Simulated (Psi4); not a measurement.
**[NO2]− (SMILES O=N[O-]): r2SCAN/def2-TZVPD (density fitting with cc-pvqz-jkfit, sweep point 5)**

What is the vertical ionisation energy of [NO2]− at r2SCAN/def2-TZVPD (density fitting with cc-pvqz-jkfit, sweep point 5)? Input form: a Python script.

Program for the calculation: Psi4 1.11.

4 further runs of the same task are left out: 4 that didn't finish.

## (1) The molecule

The species is [NO2]− (3 atoms), meant as a singlet with charge -1. As SMILES, `O=N[O-]`. The shape is that of a GFN2-xTB optimisation.

Bond lengths: O1–N2 1.272 Å, N2–O3 1.272 Å. Angles: O1–N2–O3 117.3°.

## (2) The energy at r2SCAN/def2-TZVPD (density fitting with cc-pvqz-jkfit, sweep point 5)

job.py reads:

```python
import psi4

psi4.set_memory('1600 MB')
psi4.set_num_threads(1)
psi4.core.set_output_file('no2.out', False)

mol = psi4.geometry("""
-1 1
O      0.332300     1.015250     0.295330
N      0.330220    -0.248730     0.154080
O     -0.662520    -0.766520    -0.449410
symmetry c1
""")

psi4.set_options(dict(basis='def2-TZVPD', puream=True, scf_type='df', dft_radial_points=99, dft_spherical_points=590, df_basis_scf='cc-pvqz-jkfit'))

E, wfn = psi4.energy("r2scan", molecule=mol, return_wfn=True)
print('E =', round(E, 9))
```

Launch:

```
$ python job.py
```

no2.out:

```text
[...]
  Running in c1 symmetry.
[...]
  Nuclear repulsion =   62.188361105263098
[...]
  Multiplicity = 1
[...]
  Nalpha       = 12
  Nbeta        = 12
[...]
    Number of basis functions: 117
[...]
   @DF-RKS iter   1:  -204.94270722915681   -3.38590e-01   6.18843e-03 ADIIS/DIIS
[...]
   @DF-RKS iter   9:  -205.14820904210171   -1.13725e-07   6.20361e-07 DIIS
[...]
    Orbital Energies [Eh]
    ---------------------
    Doubly Occupied:
       1A    -18.724632     2A    -18.724608     3A    -14.058847
       4A     -0.870628     5A     -0.710005     6A     -0.338833
       7A     -0.205827     8A     -0.189905     9A     -0.178560
      10A     -0.033395    11A     -0.001779    12A      0.039970
[...]
  @DF-RKS Final Energy:  -205.14820904210171
   => Energetics <=
    Nuclear Repulsion Energy =             62.1883611052630982
    One-Electron Energy =                -411.0715859980573441
    Two-Electron Energy =                 167.8141840521601011
    DFT Exchange-Correlation Energy =     -24.0791682014675459
    Empirical Dispersion Energy =           0.0000000000000000
    VV10 Nonlocal Energy =                  0.0000000000000000
    Total Energy =                       -205.1482090421017119
[...]
 Multipole Moments:
 ------------------------------------------------------------------------------------
     Multipole            Electronic (a.u.)      Nuclear  (a.u.)        Total (a.u.)
 ------------------------------------------------------------------------------------
 L = 1.  Multiply by 2.5417464519 to convert [e a0] to [Debye]
 Dipole X            :          0.1332218           -0.0026976            0.1305242
 Dipole Y            :         -0.0912519            0.0018540           -0.0893979
 Dipole Z            :         -0.0000000           -0.0000000           -0.0000000
 Magnitude           :                                                    0.1582042
[...]
```

The script printed:

```text
E = -205.148209042
```

It took 15 s on 1 thread of Intel Xeon Platinum 8488C (Sapphire Rapids), shared host; peak memory 0.89 GiB.

## (3) Doublet neutral NO2, same level

job.py reads:

```python
import psi4

psi4.set_memory('1600 MB')
psi4.set_num_threads(1)
psi4.set_output_file('output.dat', False)

m = psi4.geometry("""
0 2
O      0.332300     1.015250     0.295330
N      0.330220    -0.248730     0.154080
O     -0.662520    -0.766520    -0.449410
symmetry c1
""")

options = {'basis': 'def2-TZVPD', 'reference': 'uks', 'puream': True, 'scf_type': 'df', 'dft_radial_points': 99, 'dft_spherical_points': 590, 'df_basis_scf': 'cc-pvqz-jkfit', 'maxiter': 150}
psi4.set_options(options)

result, w = psi4.energy("r2scan", molecule=m, return_wfn=True)
print(f'total energy {result:.8f} hartree = {result * 27.211386:.5f} eV')
```

Launch:

```
$ python job.py
```

output.dat:

```text
[...]
  Running in c1 symmetry.
[...]
  Nuclear repulsion =   62.188361105263098
[...]
  Multiplicity = 2
[...]
  Nalpha       = 12
  Nbeta        = 11
[...]
    Number of basis functions: 117
[...]
   @DF-UKS iter   1:  -204.96775084571010   -3.63634e-01   4.37677e-03 ADIIS/DIIS
[...]
   @DF-UKS iter   9:  -205.05306501517012   -3.09051e-08   5.65991e-07 DIIS
[...]
   @S^2 Observed:                7.561336949E-01
[...]
    Orbital Energies [Eh]
    ---------------------
    Alpha Occupied:
       1A    -19.074009     2A    -19.074001     3A    -14.411844
       4A     -1.205551     5A     -1.048058     6A     -0.670211
       7A     -0.533009     8A     -0.515417     9A     -0.507456
      10A     -0.346832    11A     -0.331618    12A     -0.312305
    Alpha Virtual:
      13A     -0.164332    14A      0.056752    15A      0.067712
      16A      0.078488    17A      0.081182    18A      0.114426
      19A      0.127008    20A      0.130144    21A      0.148103
      22A      0.181222    23A      0.231908    24A      0.263585
      25A      0.289376    26A      0.304805    27A      0.385236
[...]
  @DF-UKS Final Energy:  -205.05306501517012
   => Energetics <=
    Nuclear Repulsion Energy =             62.1883611052630982
    One-Electron Energy =                -403.5533513278606961
    Two-Electron Energy =                 160.0564062340208125
    DFT Exchange-Correlation Energy =     -23.7444810265933093
    Empirical Dispersion Energy =           0.0000000000000000
    VV10 Nonlocal Energy =                  0.0000000000000000
    Total Energy =                       -205.0530650151701195
[...]
 Multipole Moments:
 ------------------------------------------------------------------------------------
     Multipole            Electronic (a.u.)      Nuclear  (a.u.)        Total (a.u.)
 ------------------------------------------------------------------------------------
 L = 1.  Multiply by 2.5417464519 to convert [e a0] to [Debye]
 Dipole X            :          0.1418474           -0.0026976            0.1391498
 Dipole Y            :         -0.0973464            0.0018540           -0.0954924
 Dipole Z            :         -0.0000000           -0.0000000           -0.0000000
 Magnitude           :                                                    0.1687645
[...]
```

The script printed:

```text
total energy -205.05306502 hartree = -5579.77810 eV
```

Wall time 22 s (1 thread of Intel Xeon Platinum 8488C (Sapphire Rapids), shared host); peak memory 0.89 GiB.

## (4) Results

Level: r2SCAN/def2-TZVPD (density fitting with cc-pvqz-jkfit, sweep point 5).

| quantity | value |
| --- | --- |
| singlet [NO2]−: total energy | -205.14821 Eh |
| singlet [NO2]−: HOMO energy | 1.09 eV |
| singlet [NO2]−: LUMO energy | 4.26 eV |
| singlet [NO2]−: HOMO–LUMO gap (to an unbound level, set by the basis) | 3.18 eV |
| doublet neutral NO2: total energy | -205.05307 Eh |
| doublet neutral NO2: dipole moment | 0.43 D |
| doublet neutral NO2: HOMO energy (highest over α and β) | -8.08 eV |
| doublet neutral NO2: LUMO energy (lowest over α and β) | -6.42 eV |
| doublet neutral NO2: ⟨S²⟩ | 0.756 |
| vertical detachment energy (to the doublet neutral) | 2.589 eV |

In words: Removing an electron at fixed nuclei costs 2.59 eV (250 kJ/mol). −ε(HOMO) before ionisation, -1.09 eV, is 3.68 eV below this ionisation energy. The HOMO (singlet [NO2]−) lies at positive energy, 1.09 eV, as semi-local functionals often give for anions; only total energies tell whether the electron is bound.
